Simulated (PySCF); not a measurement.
Species: C4H5F.
Bonds: C1–C2 (double), C2–C3 (double), C3–C4, C4–F5. Hydrogens: H6, H7 on C1; H8 on C3; H9, H10 on C4.

The same species was optimised twice, with GFN2-xTB and with PBE0-D3(BJ)/def2-SVP (PySCF), and the same property calculations (PySCF, gas phase) were run on both structures.

```
     coordinate  GFN2-xTB  PBE0-D3(BJ)/def2-SVP  change
      C1–H7 (Å)     1.078                 1.095  +0.017
      C1–H6 (Å)     1.078                 1.095  +0.017
      C3–H8 (Å)     1.082                 1.098  +0.016
      C1=C2 (Å)     1.293                 1.307  +0.014
      C2=C3 (Å)     1.297                 1.310  +0.013
     C4–H10 (Å)     1.094                 1.102  +0.008
      C4–H9 (Å)     1.097                 1.105  +0.008
      C4–F5 (Å)     1.378                 1.373  -0.005
      C3–C4 (Å)     1.500                 1.497  -0.003
  F5–C4–H10 (°)     107.0                 109.2    +2.2
  H9–C4–H10 (°)     110.3                 108.4    -1.9
   F5–C4–H9 (°)     106.1                 107.7    +1.6
   C2–C3–H8 (°)     120.9                 119.5    -1.4
   C4–C3–H8 (°)     115.4                 116.8    +1.4
  C3–C4–H10 (°)     111.7                 110.7    -1.0
   H6–C1–H7 (°)     116.6                 117.5    +0.9
   C3–C4–H9 (°)     111.0                 110.2    -0.8
C2–C3–C4–F5 (°)      -125                  -126      -1
```

Rotational constants: A = 22123, B = 2251, C = 2235 MHz (GFN2-xTB) against A = 21953, B = 2231, C = 2215 MHz (PBE0-D3(BJ)/def2-SVP). Point groups within 0.08 Å: C1 and C1.

On the GFN2-xTB structure: lowest singlet, TDDFT (eV) 5.96 [PBE0/def2-SVPD]; isotropic polarisability (au) 52.7 [PBE0/def2-SVPD]; HOMO (eV) -7.89 [PBE0/def2-SVPD]; LUMO (eV) -0.04 [PBE0/def2-SVPD]; dipole (D) 1.97 [PBE0/def2-SVPD]; HOMO (eV) -7.86 [PBE0/pcSseg-1]; LUMO (eV) 0.05 [PBE0/pcSseg-1]; dipole (D) 1.96 [PBE0/pcSseg-1]; GIAO shielding of C1 (ppm) 107.3 [PBE0/pcSseg-1]; GIAO shielding of C2 (ppm) -34.1 [PBE0/pcSseg-1]; GIAO shielding of C3 (ppm) 93.1 [PBE0/pcSseg-1]; GIAO shielding of C4 (ppm) 101.1 [PBE0/pcSseg-1]; GIAO shielding of F5 (ppm) 408.8 [PBE0/pcSseg-1].

Q: What do these properties become on the PBE0-D3(BJ)/def2-SVP structure?

A: 
```csv
property,level,on GFN2-xTB,on PBE0-D3(BJ)/def2-SVP,change
"lowest singlet, TDDFT (eV)",PBE0/def2-SVPD,5.96,5.86,-0.10
isotropic polarisability (au),PBE0/def2-SVPD,52.7,53.6,+0.9
HOMO (eV),PBE0/def2-SVPD,-7.89,-7.85,+0.04
LUMO (eV),PBE0/def2-SVPD,-0.04,-0.11,-0.07
dipole (D),PBE0/def2-SVPD,1.97,1.95,-0.02
"energy, GFN2-xTB geometry as zero (kcal/mol)",PBE0/def2-SVPD,0.0,-0.7,-0.7
HOMO (eV),PBE0/pcSseg-1,-7.86,-7.82,+0.04
LUMO (eV),PBE0/pcSseg-1,0.05,-0.03,-0.08
dipole (D),PBE0/pcSseg-1,1.96,1.94,-0.02
"energy, GFN2-xTB geometry as zero (kcal/mol)",PBE0/pcSseg-1,0.0,-0.2,-0.2
GIAO shielding of C1 (ppm),PBE0/pcSseg-1,107.3,103.8,-3.5
GIAO shielding of C2 (ppm),PBE0/pcSseg-1,-34.1,-38.8,-4.7
GIAO shielding of C3 (ppm),PBE0/pcSseg-1,93.1,90.4,-2.7
GIAO shielding of C4 (ppm),PBE0/pcSseg-1,101.1,101.7,+0.6
GIAO shielding of F5 (ppm),PBE0/pcSseg-1,408.8,409.1,+0.3
```

The heavy atoms differ by 0.011 Å rms after alignment. Among all bonds C1–H6, C1–H7 and C3–H8 change most and about equally (+0.016 to +0.017 Å). Changes are differences of the printed values. Neither structure is proved a minimum here.

Conformer computed: `[CH2:1]=[C:2]=[CH:3][CH2:4][F:5]`: C2–C3–C4–F5 -126°.

Wall times with 10 atoms in the input: PBE0/pcSseg-1 NMR shielding (2 runs), 6.4 to 6.7 s each; PBE0-D3(BJ)/def2-SVP geometry optimisation, 8.3 s; TDDFT PBE0/def2-SVPD (2 runs), 9.2 to 40 s each. They ran on one thread of Arm Neoverse V1 (where recorded). This isn't a like-for-like benchmark. Some hosts were shared with other jobs.
